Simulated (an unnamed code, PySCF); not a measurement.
Molecule: sum formula H$_{4}$Si$_{2}$OF, charge 0, multiplicity 2. It need not be the lowest isomer of its formula. SMILES: F[SiH]O[SiH3]
Coordinates optimised at B3LYP-D3(BJ)/def2-TZVP (unnamed code):
```
O
Si 1 1.6254
F 2 1.6094 1 108.95
Si 1 1.6484 2 150.26 3 52.26
H 4 1.4771 1 107.87 2 158.51
H 4 1.4782 5 110.06 1 -119.44
H 4 1.4801 5 109.91 6 -120.94
H 2 1.4914 3 106.75 1 -116.15
```
Charge 0, spin multiplicity 2.


Quantity: enthalpy of formation at 298 K (from the atomisation energy, B3LYP-D3(BJ)/def2-TZVP harmonic zero-point and thermal terms from PySCF, and the atoms' enthalpies of formation in the G2/97 table, which holds older values for B and Si; no spin-orbit terms, and no core term in the frozen-core levels), in kcal/mol. Correlated levels leave the core frozen unless marked. Open shells are spin-unrestricted. Spin-orbit coupling is left out. No relativistic terms. The coupled-cluster limit lacks core correlation, which all-electron functionals hold. CBS marks a two-point X^-3 extrapolation of the correlation energy; Hartree-Fock from the larger set.

```
level               program  enthalpy of formation at 298 K (kcal/mol)
------------------  -------  -----------------------------------------
HF/STO-3G           unnamed                                       -0.4
HF/aug-cc-pV(D+d)Z  unnamed                                       42.4
r2SCAN/def2-TZVPD   unnamed                                     -141.0
PBE0/STO-3G         unnamed                                     -200.3
```

Q: Estimate the value at CCSD(T)/CBS(aug-cc-pV(T+d)Z,aug-cc-pV(Q+d)Z) as computed with the unnamed code.

A: -145.5 kcal/mol, so PBE0/STO-3G differs from it by -54.8 kcal/mol.
